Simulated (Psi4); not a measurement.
# C2H7P (dimethylphosphine): BLYP/6-311+G(d,p)

Aim: the vertical ionisation energy of C2H7P (dimethylphosphine) at BLYP/6-311+G**, from 2 runs. 

Program for the calculation: Psi4 1.11.

3 further runs of the same task are left out: 3 set aside as unsound or not needed.

## Step 1: Starting point

C2H7P: 10 atoms, total charge 0, spin state singlet. As SMILES, `CPC`. Geometry: relaxed at PBE0-D4/def2-TZVP.

Bond lengths: C1–P2 1.844 Å, P2–C3 1.844 Å, C1–H4 1.092 Å, C1–H5 1.092 Å, C1–H6 1.092 Å, P2–H7 1.422 Å, C3–H8 1.092 Å, C3–H9 1.092 Å, C3–H10 1.092 Å. Some angles: C1–P2–C3 100.2°, C1–P2–H7 97.1°, C3–P2–H7 97.1°, P2–C1–H4 113.1°, P2–C1–H5 109.3°, P2–C1–H6 108.8°, P2–C3–H8 108.8°, P2–C3–H9 109.3°, P2–C3–H10 113.1°, H4–C1–H5 109.1°.

## Step 2: Energy and forces at BLYP/6-311+G(d,p)

Contents of run.py:

```python
import numpy as np
from ase.calculators.psi4 import Psi4
from ase import Atoms

atoms = Atoms(['C', 'P', 'C', 'H', 'H', 'H', 'H', 'H', 'H', 'H'], positions=[
    [-0.939890, 0.562750, -0.912230],
    [0.641740, 0.851990, -0.010090],
    [0.649850, -0.610720, 1.112180],
    [-1.045210, -0.461770, -1.274720],
    [-1.003490, 1.248870, -1.759000],
    [-1.773550, 0.787080, -0.243020],
    [1.509100, 0.316840, -1.001430],
    [-0.090800, -0.454900, 1.899770],
    [1.627440, -0.693200, 1.591080],
    [0.424820, -1.546950, 0.597430],
])
calc = Psi4(atoms=atoms, method='blyp', basis='6-311+G**', memory='1600MB', num_threads=1, charge=0, multiplicity=1, label='psi4-calc')
calc.psi4.set_options({'puream': True, 'e_convergence': 1e-09, 'd_convergence': 1e-08, 'scf_type': 'pk', 'dft_radial_points': 99, 'dft_spherical_points': 590})
atoms.calc = calc

forces = atoms.get_forces()
print(f'energy: {atoms.get_potential_energy():.6f} eV')
print('forces / eV A^-1')
print(np.round(forces, 5))
```

Command:

```bash
$ python run.py
```

psi4-calc.dat:

```text
[...]
  Running in c1 symmetry.
[...]
  Nuclear repulsion =  113.554273228742375
[...]
  Multiplicity = 1
[...]
  Nalpha       = 17
  Nbeta        = 17
[...]
    Number of basis functions: 116
[...]
   @RKS iter   1:  -421.01490330096419    1.26143e-01   1.07638e-02 ADIIS/DIIS
[...]
   @RKS iter  11:  -421.74520053444650   -6.24709e-11   9.02124e-09 DIIS
[...]
    Orbital Energies [Eh]
    ---------------------
    Doubly Occupied:
       1A    -76.328204     2A     -9.900998     3A     -9.900994
       4A     -6.286144     5A     -4.510424     6A     -4.510392
       7A     -4.504647     8A     -0.674981     9A     -0.621393
      10A     -0.499471    11A     -0.387868    12A     -0.379682
      13A     -0.359287    14A     -0.354356    15A     -0.300416
      16A     -0.296135    17A     -0.199844
[...]
  @RKS Final Energy:  -421.74520053444650
   => Energetics <=
    Nuclear Repulsion Energy =            113.5542732287423746
    One-Electron Energy =                -804.3403234010668257
    Two-Electron Energy =                 305.7271072561188703
    DFT Exchange-Correlation Energy =     -36.6862576182409583
    Empirical Dispersion Energy =           0.0000000000000000
    VV10 Nonlocal Energy =                  0.0000000000000000
    Total Energy =                       -421.7452005344464965
[...]
 Multipole Moments:
 ------------------------------------------------------------------------------------
     Multipole            Electronic (a.u.)      Nuclear  (a.u.)        Total (a.u.)
 ------------------------------------------------------------------------------------
 L = 1.  Multiply by 2.5417464519 to convert [e a0] to [Debye]
 Dipole X            :          2.1477013           -2.3793677           -0.2316665
 Dipole Y            :          3.3595174           -3.8119923           -0.4524749
 Dipole Z            :          0.2608002           -0.3411502           -0.0803499
 Magnitude           :                                                    0.5146445
[...]
  -Total Gradient:
     Atom            X                  Y                   Z
    ------   -----------------  -----------------  -----------------
       1        0.006188352256     0.000944671331     0.003738366320
       2       -0.008388971182    -0.015541701235    -0.002421170683
       3       -0.000293070581     0.005725373084    -0.004503609673
       4        0.001455048266     0.004371324225     0.002177090138
       5        0.000945006648    -0.002566186927     0.003780939101
       6        0.003942607937    -0.000847385383    -0.002127885343
       7       -0.003550543860     0.002058230746     0.003980598884
       8        0.002771614449     0.000018431060    -0.003624777864
       9       -0.003888415415     0.001001832101    -0.002374879031
      10        0.000824548834     0.004837923072     0.001371933046
[...]
```

Standard output:

```text
energy: -11476.271456 eV
forces / eV A^-1
[[-0.31822 -0.04858 -0.19223]
 [ 0.43138  0.79919  0.1245 ]
 [ 0.01507 -0.29441  0.23158]
 [-0.07482 -0.22478 -0.11195]
 [-0.04859  0.13196 -0.19442]
 [-0.20274  0.04357  0.10942]
 [ 0.18258 -0.10584 -0.20469]
 [-0.14252 -0.00095  0.18639]
 [ 0.19995 -0.05152  0.12212]
 [-0.0424  -0.24878 -0.07055]]
```

It took 45 s on 1 thread of Intel Xeon at 2.70GHz, shared host; peak memory 0.71 GiB.

## Step 3: The doublet cation, same level

Contents of calc.dat:

```
memory 1600 mb

molecule molecule1 {
  1 2
  C     -0.939890     0.562750    -0.912230
  P      0.641740     0.851990    -0.010090
  C      0.649850    -0.610720     1.112180
  H     -1.045210    -0.461770    -1.274720
  H     -1.003490     1.248870    -1.759000
  H     -1.773550     0.787080    -0.243020
  H      1.509100     0.316840    -1.001430
  H     -0.090800    -0.454900     1.899770
  H      1.627440    -0.693200     1.591080
  H      0.424820    -1.546950     0.597430
  units angstrom
  symmetry c1
  no_reorient
  no_com
}

set basis 6-311+G**
set reference uks
set puream true
set e_convergence 1e-09
set d_convergence 1e-08
set scf_type pk
set dft_radial_points 99
set dft_spherical_points 590
set maxiter 100

gradient('blyp')
print_variables()
```

Command:

```bash
$ psi4 -i calc.dat -o calc.out -n 1
```

calc.out, shortened:

```text
[...]
  Running in c1 symmetry.
[...]
  Nuclear repulsion =  113.554273228742375
[...]
  Multiplicity = 2
[...]
  Nalpha       = 17
  Nbeta        = 16
[...]
    Number of basis functions: 116
[...]
   @UKS iter   1:  -420.75783488818064    3.83211e-01   1.02690e-02 ADIIS/DIIS
[...]
   @UKS iter  14:  -421.42230844639801   -4.71800e-12   5.18250e-09 DIIS
[...]
   @S^2 Observed:                7.514715086E-01
[...]
  @UKS Final Energy:  -421.42230844639801
   => Energetics <=
    Nuclear Repulsion Energy =            113.5542732287423746
    One-Electron Energy =                -795.7657296257855251
    Two-Electron Energy =                 297.1827638058346110
    DFT Exchange-Correlation Energy =     -36.3936158551895517
    Empirical Dispersion Energy =           0.0000000000000000
    VV10 Nonlocal Energy =                  0.0000000000000000
    Total Energy =                       -421.4223084463980058
[...]
 Multipole Moments:
[...]
  -Total Gradient:
     Atom            X                  Y                   Z
    ------   -----------------  -----------------  -----------------
       1        0.011824525973    -0.036383821134    -0.003597818844
       2        0.014007565401     0.061550699394     0.024679252982
       3       -0.009723412806    -0.020483307824    -0.031020811782
       4       -0.009623723173     0.008869073903    -0.001313150658
       5        0.002098626539    -0.001521656238     0.004464541086
       6        0.005168929619     0.000386430965    -0.000957344176
       7       -0.014727759969    -0.017689545737     0.001311026109
       8        0.002857587118     0.002095075542    -0.003907444016
       9       -0.003525964508     0.002629502820    -0.002699051675
      10        0.001649771398     0.000549758671     0.013037256195
[...]
```

Wall time 71 s (1 thread of Intel Xeon at 2.70GHz, shared host); peak memory 0.7 GiB.

## Step 4: Outcome

At BLYP/6-311+G**:

| quantity | value |
| --- | --- |
| singlet C2H7P: total energy | -421.74520 Eh |
| singlet C2H7P: dipole moment | 1.31 D |
| singlet C2H7P: HOMO energy | -5.44 eV |
| singlet C2H7P: LUMO energy | -0.55 eV |
| singlet C2H7P: HOMO–LUMO gap | 4.89 eV |
| singlet C2H7P: largest force on an atom | 0.917 eV/Å |
| doublet cation: total energy | -421.42231 Eh |
| doublet cation: HOMO energy (highest over α and β) | -13.48 eV |
| doublet cation: LUMO energy (lowest over α and β) | -12.08 eV |
| doublet cation: ⟨S²⟩ | 0.751 |
| doublet cation: largest force on an atom | 3.485 eV/Å |
| vertical ionisation energy (to the doublet cation) | 8.786 eV |

The vertical ionisation energy comes to 8.79 eV (848 kJ/mol). The largest force (singlet C2H7P) is 0.92 eV/Å: the shape isn't a stationary point for this species at this level. −ε(HOMO) before ionisation, 5.44 eV, is 3.35 eV below this ionisation energy.
